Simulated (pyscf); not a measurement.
# Four-centre exchange: H₂N–B(NH₂)–NH₂ + hydrogen chloride (HCl) -> H₂N–B(NH₂)–Cl + ammonia (NH₃)

Gas phase, singlet surface, charge 0. Bonds broken: B1–N2, Cl11–H12. Bonds formed: B1–Cl11, N2–H12. Single points on ωB97X-D3(BJ)/def2-SVP structures (PySCF, gas phase).

Transition state (Å):

```xyz
12

B     -0.8314     0.3870    -0.0121
N      0.1686     1.3751     0.7017
N     -0.2164    -0.7643    -0.5879
N     -2.0324     0.9969    -0.4825
H      1.1427     1.1962     0.4539
H     -0.0539     2.3555     0.5243
H      0.4648    -1.2483    -0.0120
H     -0.8401    -1.4451    -1.0086
H     -2.5023     1.6241     0.1623
H     -2.7173     0.3776    -0.9031
Cl    -1.2754    -0.2129     2.4423
H     -0.0555     1.0833     1.7099
```

One imaginary mode, 250i cm⁻¹; descent along it reached the two sides named, in the forms told below.

| bond | change | reactant side (Å) | saddle | product side |
|---|---|---|---|---|
| B1–N2 | breaks | 1.469 | 1.577 | 1.697 |
| Cl11–H12 | breaks | 1.331 | 1.925 | 2.6 |
| B1–Cl11 | forms | 3.5 | 2.565 | 1.926 |
| N2–H12 | forms | 1.763 | 1.073 | 1.021 |

Electronic energies relative to the separated reactants (kcal/mol):

```
level                   barrier  reaction energy  reverse barrier
----------------------  -------  ---------------  ---------------
ωB97X-D3(BJ)/def2-TZVP      2.4             -6.5              8.9
PBE/def2-TZVP               1.4             -6.7              8.1
r²SCAN/def2-TZVP            0.8             -6.5              7.3
B3LYP-D3(BJ)/def2-TZVP      2.3             -5.6              7.9
PBE0-D3(BJ)/def2-TZVP       0.4             -6.2              6.6
M06-2X/def2-TZVP            3.5             -5.0              8.5
ωB97M-D3(BJ)/def2-TZVP      2.6             -5.5              8.1
HF/def2-TZVP               11.7             -4.6             16.3
```

With ωB97M-D3(BJ)/def2-TZVP energies and thermal terms (ideal gas, 1 atm, RRHO with modes under 100 cm⁻¹ raised to 100, one conformer, R ln 2 for chiral ones without a mode under 150 cm⁻¹), in kcal/mol:

```json
[
 {"T (K)": "298", "ΔH‡": "5.5", "ΔG‡": "17.5", "ΔH": "-3.8", "ΔG": "-2.4"},
 {"T (K)": "600", "ΔH‡": "4.5", "ΔG‡": "30.1", "ΔH": "-4.5", "ΔG": "-0.6"},
 {"T (K)": "900", "ΔH‡": "4.2", "ΔG‡": "43.0", "ΔH": "-5.1", "ΔG": "+1.5"},
 {"T (K)": "1200", "ΔH‡": "4.2", "ΔG‡": "55.9", "ΔH": "-5.7", "ΔG": "+3.8"}
]
```

On the reactant side the descent ends in a bound adduct, 8.5 kcal/mol under the separated species and 10.9 kcal/mol under the saddle at ωB97X-D3(BJ)/def2-TZVP. On the product side the descent ends in an adduct with a B–N contact, 1.4 kcal/mol over the separated species and 7.5 kcal/mol under the saddle at ωB97X-D3(BJ)/def2-TZVP. What is counted as broken (B–N) persists as a longer contact in the product adduct; parting that adduct is a step of its own. One saddle was located; it need not be the lowest between these sides.
